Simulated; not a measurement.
# UMP2/aug-cc-pVDZ run of BH2SO (SMILES O[B]S)

What is the vertical doublet–quartet gap of BH2SO at UMP2/aug-cc-pVDZ? 

The results are computed with an electronic-structure code.

52 further runs of the same task are left out: 52 set aside as unsound or not needed. Runs told in other sessions of the task aren't counted.

### Step 1. The molecule

BH2SO: 5 atoms, total charge 0, spin state doublet. SMILES: `O[B]S`. The shape is that of a PBE0-D4/def2-TZVP optimisation. This is a higher conformer, about 7 kJ/mol above the lowest found by a separate search.

Bond lengths: O1–B2 1.334 Å, B2–S3 1.785 Å, O1–H4 0.966 Å, S3–H5 1.356 Å. Angles: O1–B2–S3 132.0°, B2–O1–H4 116.7°, B2–S3–H5 99.8°.

### Step 2. The energy at UMP2/aug-cc-pVDZ

job.yaml

```yaml
crystal:
  periodic: [false, false, false]
  atoms:
    - {symbol: O, position_ang: [-1.294700, -0.054700, -0.435600]}
    - {symbol: B, position_ang: [-0.454300, 0.825600, 0.109700]}
    - {symbol: S, position_ang: [1.253800, 0.694200, 0.611100]}
    - {symbol: H, position_ang: [-0.947100, -0.940000, -0.604700]}
    - {symbol: H, position_ang: [1.492100, -0.598600, 0.278200]}
basis:
  gaussian:
    orbitals: aug-cc-pVDZ
magnetization:
  spin_polarized: true
  initial_magnetization: 1
correlation:
  method: mp2
  frozen_orbitals: {B: 1, H: 0, O: 1, S: 5}
accuracy: high
```

On the command line:

```console
$ dft run job.yaml --threads 1 --pin off --max-ram 2610MiB --events-out events.jsonl --progress --plain --runs-dir runs
```

The program printed:

```text
Warning: RAYON_NUM_THREADS=1 ignored (pool sized by the plan → 1); use --threads N
Functional definition: HF
  name "HF"
  exchange = exact_x
  correlation = 0
1789 factors; integrals over basis functions are off by at most 3.5e-9 eV
mean field evaluation 1: about -13555.6354 eV, gradient 2.4e1 eV
mean field evaluation 2: about -13555.6372 eV, gradient 2.4e1 eV
mean field evaluation 4: about -13558.6827 eV, gradient 3.0e0 eV
mean field evaluation 8: about -13558.8337 eV, gradient 1.8e-1 eV
mean field -13558.83446017 eV, -498.2779759030 hartree, gradient 2.6e-8 eV, S^2 0.755487; 0 other end points of the search recorded, 0 dependent functions left out
7 core orbitals not correlated: weight in the atoms' cores, before any rotation towards them, 1.000 or more for the frozen orbitals, at most 0.000 for the correlated occupied ones
reference -13558.83446017 eV, -498.2779759030 hartree; 9, 8 occupied and 75, 76 virtual orbitals, 1789 factors
second order -11.01021161 eV of doubles, -0.00000000 eV of singles
Total energy: -13569.84467178 eV, -498.6825937167 hartree
```

Wall time 2.7 s (1 thread of Arm Neoverse V2, shared host); peak memory 0.26 GiB.

### Step 3. The quartet

run.yaml

```yaml
crystal:
  periodic: [false, false, false]
  atoms:
    - {symbol: O, position_ang: [-1.294700, -0.054700, -0.435600]}
    - {symbol: B, position_ang: [-0.454300, 0.825600, 0.109700]}
    - {symbol: S, position_ang: [1.253800, 0.694200, 0.611100]}
    - {symbol: H, position_ang: [-0.947100, -0.940000, -0.604700]}
    - {symbol: H, position_ang: [1.492100, -0.598600, 0.278200]}
basis:
  gaussian:
    orbitals: aug-cc-pVDZ
correlation:
  method: mp2
  frozen_orbitals: {B: 1, H: 0, O: 1, S: 5}
magnetization:
  spin_polarized: true
  initial_magnetization: 3
accuracy: high
```

On the command line:

```console
$ dft run run.yaml --threads 1 --pin off --max-ram 2610MiB --events-out events.jsonl --progress --plain --runs-dir runs
```

The program printed, shortened:

```text
Warning: RAYON_NUM_THREADS=1 ignored (pool sized by the plan → 1); use --threads N
[... 2 set-up lines as earlier in the session ...]
[...]
1789 factors; integrals over basis functions are off by at most 3.5e-9 eV
[...]
mean field -13553.52625059 eV, -498.0829027993 hartree, gradient 2.6e-8 eV, S^2 3.769711; 15 other end points of the search recorded, 0 dependent functions left out
7 core orbitals not correlated: weight in the atoms' cores, before any rotation towards them, 1.000 or more for the frozen orbitals, at most 0.000 for the correlated occupied ones
reference -13553.52625059 eV, -498.0829027993 hartree; 10, 7 occupied and 74, 77 virtual orbitals, 1789 factors
second order -10.30934413 eV of doubles, -0.00000000 eV of singles
Total energy: -13563.83559472 eV, -498.4617642080 hartree
```

Run time: 8.1 s. Hardware: 1 thread of Arm Neoverse V2, shared host; peak memory 0.27 GiB.

### Step 4. Summary of results

Level: UMP2/aug-cc-pVDZ, 7 core orbitals frozen.

| quantity | value |
| --- | --- |
| doublet: total energy | -498.68259 Eh |
| doublet: correlation energy (7 core orbitals frozen) | -404.6 mEh |
| doublet: ⟨S²⟩ of the reference determinant | 0.755 |
| quartet: total energy | -498.46176 Eh |
| quartet: correlation energy (7 core orbitals frozen) | -378.9 mEh |
| quartet: ⟨S²⟩ of the reference determinant | 3.770 |
| vertical energy of the quartet above the doublet | 6.009 eV |

At this shape the quartet lies 6.01 eV (580 kJ/mol) above the doublet.
